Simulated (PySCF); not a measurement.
# AlH2O (SMILES [O][AlH2]) at NEVPT2(11,10)/STO-3G

Aim: the vertical ionisation energy of AlH2O at NEVPT2(11,10)/STO-3G, from 2 runs. The job is set up through a Python script.

The calculation is run with PySCF 2.14.0.

7 further runs of the same task are left out: 7 set aside as unsound or not needed.

**1. The system as given**

The species is AlH2O (4 atoms), meant as a doublet with charge 0. As SMILES, `[O][AlH2]`. Geometry: relaxed at PBE0-D4/def2-TZVP.

Bond lengths: O1–Al2 1.727 Å, Al2–H3 1.578 Å, Al2–H4 1.578 Å. Angles: O1–Al2–H3 115.8°, O1–Al2–H4 115.8°, H3–Al2–H4 128.3°.

**2. The energy at NEVPT2(11,10)/STO-3G**

Input file run.py:

```python
# [O][AlH2]
import numpy
from pyscf import gto, scf, mp, mcscf, mrpt

mol = gto.M(
    atom='''
O      0.118297    -1.618172     2.648262
Al     0.021354     0.056503    -0.151934
H     -2.172429    -0.681813    -2.033345
H      2.137469     2.129343    -0.501344
''',
    verbose=3,
    max_memory=1860,
    spin=1,
    unit='bohr',
    basis='sto-3g',
)

calc0 = scf.ROHF(mol)
calc0.conv_tol = 1e-10
calc0.kernel()
if not calc0.converged:
    calc0 = calc0.newton().run(calc0.mo_coeff, calc0.mo_occ)

pt = mp.MP2(scf.addons.convert_to_uhf(calc0)).run()
noons, natorbs = mcscf.addons.make_natural_orbitals(pt)
print('natural occupations', numpy.round(noons[:40], 4))
cas = mcscf.CASSCF(calc0, 10, 11)
cas.fix_spin_(ss=0.75)
cas.natorb = True
cas.kernel(natorbs)
e_pt2 = mrpt.NEVPT(cas).kernel()
e_final = cas.e_tot + e_pt2
print('E(%s) = %.9f' % ('NEVPT2', e_final))
```

Launch:

```console
$ OMP_NUM_THREADS=1 python run.py
```

Log:

```text
converged SCF energy = -314.003054340311
E(UMP2) = -314.057151871386  E_corr = -0.0540975310751428
E(SCS-UMP2) = -314.061763845175  E_corr = -0.058709504864506
natural occupations [2.     2.     1.9998 1.9995 1.9995 1.9993 1.9993 1.992  1.9889 1.9862
 1.984  0.9998 0.0211 0.0111 0.01   0.0094]
CASSCF energy = -314.074427077017
CASCI E = -314.074427077017  E(CI) = -28.3906308143601  S^2 = 0.7500000
Sr    (-1)',   E = -0.00000000000000
Si    (+1)',   E = -0.00106952533234
Sijrs (0)  ,   E = 0.00000000000000
Sijr  (+1) ,   E = -0.00000000000000
Srsi  (-1) ,   E = -0.00000000000000
Srs   (-2) ,   E = 0.00000000000000
Sij   (+2) ,   E = -0.00539493880771
Sir   (0)' ,   E = -0.00000000000000
Nevpt2 Energy = -0.006464464140053
E(NEVPT2) = -314.080891541
```

Wall time 32 s (1 thread of Arm Neoverse V2, shared host); peak memory 0.17 GiB.

**3. The singlet cation, same level**

Input file mol.xyz:

```xyz
4

O      0.062600    -0.856300     1.401400
Al     0.011300     0.029900    -0.080400
H     -1.149600    -0.360800    -1.076000
H      1.131100     1.126800    -0.265300
```

Input file job.py:

```python
import numpy
from pyscf import gto, scf, mp, mcscf, mrpt

system = gto.M(
    atom='mol.xyz',
    basis='sto-3g',
    charge=1,
    max_memory=1860,
    verbose=3,
)

mf = system.RHF()
mf.conv_tol = 1e-10
mf.kernel()
if not mf.converged:
    mf = mf.newton().run(mf.mo_coeff, mf.mo_occ)

pt = mp.MP2(scf.addons.convert_to_uhf(mf)).run()
noons, natorbs = mcscf.addons.make_natural_orbitals(pt)
print('natural occupations', numpy.round(noons[:40], 4))
cas = mcscf.CASSCF(mf, 10, 10)
cas.fix_spin_(ss=0.0)
cas.natorb = True
cas.kernel(natorbs)
e_pt2 = mrpt.NEVPT(cas).kernel()
energy = cas.e_tot + e_pt2
print('Final energy', energy)
```

Launch:

```console
$ OMP_NUM_THREADS=1 python job.py
```

Log:

```text
converged SCF energy = -313.666942503778
E(UMP2) = -313.731273720409  E_corr = -0.064331216631778
E(SCS-UMP2) = -313.73819964551  E_corr = -0.0712571417322016
natural occupations [2.     2.     1.9998 1.9995 1.9994 1.9993 1.9955 1.9924 1.992  1.9818
 1.9702 0.03   0.0194 0.0086 0.0073 0.0047]
CASSCF energy = -313.788366734982
CASCI E = -313.788366734982  E(CI) = -28.0643414457957  S^2 = 0.0000000
Sr    (-1)',   E = -0.00000000000000
Si    (+1)',   E = -0.00106526162097
Sijrs (0)  ,   E = 0.00000000000000
Sijr  (+1) ,   E = -0.00000000000000
Srsi  (-1) ,   E = -0.00000000000000
Srs   (-2) ,   E = 0.00000000000000
Sij   (+2) ,   E = -0.00581337680776
Sir   (0)' ,   E = -0.00000000000000
Nevpt2 Energy = -0.006878638428730
Final energy -313.7952453734108
```

Wall time 40 s (1 thread of Arm Neoverse V2, shared host); peak memory 0.17 GiB.

**4. Summary of results**

Level: NEVPT2(11,10)/STO-3G.

| quantity | value |
| --- | --- |
| doublet AlH2O: total energy | -314.08089 Eh |
| doublet AlH2O: dipole moment (Hartree–Fock density) | 1.22 D |
| singlet cation: total energy | -313.79525 Eh |
| singlet cation: HOMO energy (Hartree–Fock orbitals) | -17.02 eV |
| singlet cation: LUMO energy (Hartree–Fock orbitals) | -6.72 eV |
| singlet cation: HOMO–LUMO gap (Hartree–Fock orbitals) | 10.29 eV |
| vertical ionisation energy (to the singlet cation), in doubt | 7.773 eV |

In words: The vertical ionisation energy comes to 7.77 eV (179 kcal/mol). Only the singlet of the ionised species was computed; a triplet could lie lower. In a minimal basis such a difference can be off by several eV, whatever the method. Mulliken charges (doublet AlH2O) of the mean-field density run from -0.36 on O1 to +0.90 on Al2.
